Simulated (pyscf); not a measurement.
# Four-centre exchange: H₃C–Al(CH₃)–Cl (SMILES [CH3][Al]([CH3])[Cl]) + HCl (SMILES Cl) → CH₄ (SMILES C) + H₃C–Al(Cl)–Cl (SMILES [CH3][Al]([Cl])[Cl])

Gas phase, singlet surface, charge 0. Bonds broken: C1–Al2, Cl11–H12. Bonds formed: C1–H12, Al2–Cl11. Structures and frequencies: ωB97X-D3(BJ)/def2-SVP in PySCF.

Transition state (Å):

```xyz
12

C      0.6980     0.9813     0.8365
Al    -1.1788     0.4345     0.2671
C     -1.3547    -1.1114    -0.8867
Cl    -2.4483     2.1158     0.0550
H      1.4123     0.2297     0.4623
H      1.0749     1.3230     1.8186
H      0.7742     1.8874     0.2072
H     -0.7494    -1.9614    -0.5308
H     -1.0270    -0.8750    -1.9136
H     -2.4037    -1.4444    -0.9483
Cl    -1.4363    -0.2692     2.5732
H     -0.2883     0.3742     2.0090
```

One imaginary mode, 736i cm⁻¹; descent along it reached the two sides named, in the forms told below.

```
bond      change  reactant side (Å)  saddle  product side
--------  ------  -----------------  ------  ------------
C1–Al2    breaks              1.947   2.036           2.8
Cl11–H12  breaks              1.298   1.432           2.8
C1–H12     forms                3.9   1.648         1.103
Al2–Cl11   forms                2.6   2.425         2.108
```

Electronic energies relative to the separated reactants (kcal/mol):

```
level                   barrier  reaction energy  reverse barrier
----------------------  -------  ---------------  ---------------
ωB97X-D3(BJ)/def2-TZVP     -0.2            -41.7             41.5
PBE/def2-TZVP              -1.4            -39.5             38.1
r²SCAN/def2-TZVP           -2.3            -41.6             39.3
B3LYP-D3(BJ)/def2-TZVP      1.4            -41.0             42.4
PBE0-D3(BJ)/def2-TZVP      -1.7            -40.2             38.5
M06-2X/def2-TZVP            1.4            -41.0             42.4
ωB97M-D3(BJ)/def2-TZVP      2.3            -40.3             42.6
HF/def2-TZVP               17.7            -44.2             62.0
```

With ωB97M-D3(BJ)/def2-TZVP energies and thermal terms (ideal gas, 1 atm, RRHO with modes under 100 cm⁻¹ raised to 100, one conformer, R ln 2 for rigid chiral ones), in kcal/mol:

| T (K) | ΔH‡ | ΔG‡ | ΔH | ΔG |
|---|---|---|---|---|
| 298 | 1.6 | 12.1 | -38.1 | -37.3 |
| 600 | 1.5 | 22.8 | -38.9 | -36.1 |
| 900 | 1.9 | 33.4 | -39.6 | -34.5 |
| 1200 | 2.3 | 43.9 | -40.2 | -32.7 |

On the reactant side the descent ends in an adduct with a Al–Cl contact, 9.9 kcal/mol under the separated species and 9.7 kcal/mol under the saddle at ωB97X-D3(BJ)/def2-TZVP. On the product side the descent ends in a complex, 4.1 kcal/mol under the separated species and 45.6 kcal/mol under the saddle at ωB97X-D3(BJ)/def2-TZVP. At ωB97X-D3(BJ), PBE, r²SCAN, PBE0-D3(BJ) the saddle lies under the separated reactants, which points to a path from their complex (located at ωB97X-D3(BJ) alone). What is counted as formed (Al–Cl) is already present as a longer contact in the reactant adduct; forming that adduct is a step of its own. One saddle was located; it need not be the lowest between these sides.
